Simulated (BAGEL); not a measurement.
# SiNH3F− (SMILES N[SiH-]F) at HF/6-31G(d) (density fitting with qzvpp-jkfit, spherical functions)

Aim: the vertical ionisation energy of SiNH3F− at HF/6-31G* (density fitting with qzvpp-jkfit, spherical functions), from 2 runs. 

The calculation is run with BAGEL 1.2.2.

## (1) The system as given

The species is SiNH3F− (6 atoms), meant as a singlet with charge -1. As SMILES, `N[SiH-]F`. Geometry: relaxed at GFN2-xTB. This is one conformer, not always the lowest.

Bond lengths: N1–Si2 1.786 Å, Si2–F3 1.719 Å, N1–H4 1.014 Å, N1–H5 1.021 Å, Si2–H6 1.560 Å. Angles: N1–Si2–F3 97.4°, N1–Si2–H6 102.8°, F3–Si2–H6 93.1°, Si2–N1–H4 111.3°, Si2–N1–H5 115.3°, H4–N1–H5 107.1°.

## (2) The energy at HF/6-31G(d) (density fitting with qzvpp-jkfit, spherical functions)

Input file hf.json:

```json
{ "bagel": [

{
  "title": "molecule",
  "basis": "6-31gs.json",
  "df_basis": "qzvpp-jkfit",
  "angstrom": "true",
  "geometry": [
    { "atom": "N", "xyz": [   -0.706270,    0.064100,   -0.656360 ] },
    { "atom": "Si", "xyz": [   -0.018400,   -0.572650,    0.864030 ] },
    { "atom": "F", "xyz": [    1.343770,   -1.362790,    0.175370 ] },
    { "atom": "H", "xyz": [   -1.421390,    0.759670,   -0.473570 ] },
    { "atom": "H", "xyz": [   -0.032070,    0.487510,   -1.296370 ] },
    { "atom": "H", "xyz": [    0.834370,    0.624160,    1.386900 ] }
  ]
},
{ "title": "hf", "charge": -1 },
{ "title": "print", "file": "orbitals.molden", "orbitals": "true" }

]}
```

The basis set 6-31G* is read from a file made from the Basis Set Exchange's data (not shown).

Launch:

```
$ BAGEL_NUM_THREADS=1 BAGEL hf.json > hf.out
```

The log of the run:

```text
* using 1 threads per process

  ===============================================================
  ===============================================================

  *** Geometry ***

  { "atom" : "N", "xyz" : [     -1.334657,      0.121131,     -1.240341 ] },
  { "atom" : "Si", "xyz" : [     -0.034771,     -1.082152,      1.632780 ] },
  { "atom" : "F", "xyz" : [      2.539357,     -2.575300,      0.331401 ] },
  { "atom" : "H", "xyz" : [     -2.686038,      1.435568,     -0.894918 ] },
  { "atom" : "H", "xyz" : [     -0.060604,      0.921260,     -2.449784 ] },
  { "atom" : "H", "xyz" : [      1.576731,      1.179491,      2.620861 ] },

  Number of auxiliary basis functions:      336

  Since a DF basis is specified, we compute 2- and 3-index integrals:
    o Being stored without compression. Storage requirement is 0.007 GB

  Number of basis functions:       52
  Number of electrons      :       33

    * METHOD: MOLECULE                             0.08

  *** RHF ***

  === Nuclear Repulsion ===
   105.9374502926

      * DIIS with orbital gradients will be used.

  === RHF iteration (6-31gs.json) ===
      0       -444.30443317          0.03356760           0.02
      1       -444.48126445          0.02045652           0.01
      2       -444.57068862          0.00173678           0.01
      3       -444.57229156          0.00041468           0.01
      4       -444.57238921          0.00017550           0.01
      5       -444.57240941          0.00005747           0.01
      6       -444.57241196          0.00001796           0.01
      7       -444.57241222          0.00000395           0.01
      8       -444.57241223          0.00000120           0.01
      9       -444.57241223          0.00000042           0.01
     10       -444.57241223          0.00000017           0.01
     11       -444.57241223          0.00000004           0.01
     12       -444.57241223          0.00000001           0.01
     13       -444.57241223          0.00000000           0.01
    * SCF iteration converged.

    * Permanent dipole moment:
           (   -0.007936,    -0.802635,     0.904791) a.u.

    * METHOD: HF                                   0.27

    * METHOD: PRINT                                0.01

  ===============================================================
```

Run time: 0.6 s. Hardware: 1 thread of Arm Neoverse V2, shared host; peak memory 0.083 GiB.

## (3) Doublet neutral SiNH3F, same level

Input file input.json:

```json
{ "bagel": [

{
  "title": "molecule",
  "basis": "6-31gs.json",
  "df_basis": "qzvpp-jkfit",
  "angstrom": true,
  "geometry": [
    { "atom": "N", "xyz": [   -0.706270,    0.064100,   -0.656360 ] },
    { "atom": "Si", "xyz": [   -0.018400,   -0.572650,    0.864030 ] },
    { "atom": "F", "xyz": [    1.343770,   -1.362790,    0.175370 ] },
    { "atom": "H", "xyz": [   -1.421390,    0.759670,   -0.473570 ] },
    { "atom": "H", "xyz": [   -0.032070,    0.487510,   -1.296370 ] },
    { "atom": "H", "xyz": [    0.834370,    0.624160,    1.386900 ] }
  ]
},
{ "title": "uhf", "nopen": 1 },
{ "title": "print", "file": "orbitals.molden", "orbitals": true }

]}
```

The basis set 6-31G* is read from a file made from the Basis Set Exchange's data (not shown).

Launch:

```
$ BAGEL_NUM_THREADS=1 BAGEL input.json > input.out
```

The log of the run:

```text
* using 1 threads per process

  ===============================================================
  ===============================================================

  *** Geometry ***

  { "atom" : "N", "xyz" : [     -1.334657,      0.121131,     -1.240341 ] },
  { "atom" : "Si", "xyz" : [     -0.034771,     -1.082152,      1.632780 ] },
  { "atom" : "F", "xyz" : [      2.539357,     -2.575300,      0.331401 ] },
  { "atom" : "H", "xyz" : [     -2.686038,      1.435568,     -0.894918 ] },
  { "atom" : "H", "xyz" : [     -0.060604,      0.921260,     -2.449784 ] },
  { "atom" : "H", "xyz" : [      1.576731,      1.179491,      2.620861 ] },

  Number of auxiliary basis functions:      336

  Since a DF basis is specified, we compute 2- and 3-index integrals:
    o Being stored without compression. Storage requirement is 0.007 GB

  Number of basis functions:       52
  Number of electrons      :       33

    * METHOD: MOLECULE                             0.08

  *** Open-shell HF ***

  === Nuclear Repulsion ===
   105.9374502926

      * DIIS with orbital gradients will be used.

  === UHF iteration (6-31gs.json) ===
      0       -444.28679545          0.06621831           0.03
      1       -444.45521741          0.04249770           0.03
      2       -444.51664031          0.02616639           0.03
      3       -444.55263781          0.00139113           0.03
      4       -444.55317860          0.00047912           0.03
      5       -444.55324212          0.00025537           0.03
      6       -444.55326998          0.00010875           0.03
      7       -444.55328002          0.00004438           0.03
      8       -444.55328309          0.00002060           0.03
      9       -444.55328415          0.00000805           0.03
     10       -444.55328434          0.00000304           0.03
     11       -444.55328436          0.00000152           0.03
     12       -444.55328436          0.00000063           0.03
     13       -444.55328436          0.00000025           0.03
     14       -444.55328436          0.00000011           0.03
     15       -444.55328436          0.00000004           0.03
     16       -444.55328436          0.00000002           0.03
     17       -444.55328436          0.00000001           0.03
     18       -444.55328436          0.00000001           0.03
    * SCF iteration converged.

    * S^2 (UHF) is 0.7578

    * Permanent dipole moment:
           (    0.823669,    -0.675446,    -0.609109) a.u.

    * METHOD: UHF                                  0.64

    * METHOD: PRINT                                0.01

  ===============================================================
```

Run time: 0.99 s. Hardware: 1 thread of Arm Neoverse V2, shared host; peak memory 0.083 GiB.

## (4) Outcome

At HF/6-31G* (density fitting with qzvpp-jkfit, spherical functions):

| quantity | value |
| --- | --- |
| singlet SiNH3F−: total energy | -444.57241 Eh |
| singlet SiNH3F−: HOMO energy | -1.38 eV |
| singlet SiNH3F−: LUMO energy | 9.53 eV |
| singlet SiNH3F−: HOMO–LUMO gap (to an unbound level, set by the basis) | 10.91 eV |
| doublet neutral SiNH3F: total energy | -444.55328 Eh |
| doublet neutral SiNH3F: dipole moment | 3.12 D |
| doublet neutral SiNH3F: ⟨S²⟩ | 0.758 |
| vertical detachment energy (to the doublet neutral) | 0.520 eV |

**Reading.** The vertical ionisation energy comes to 0.52 eV (12.0 kcal/mol). The negative HOMO energy of the first species, 1.38 eV, lies 0.86 eV above that difference.
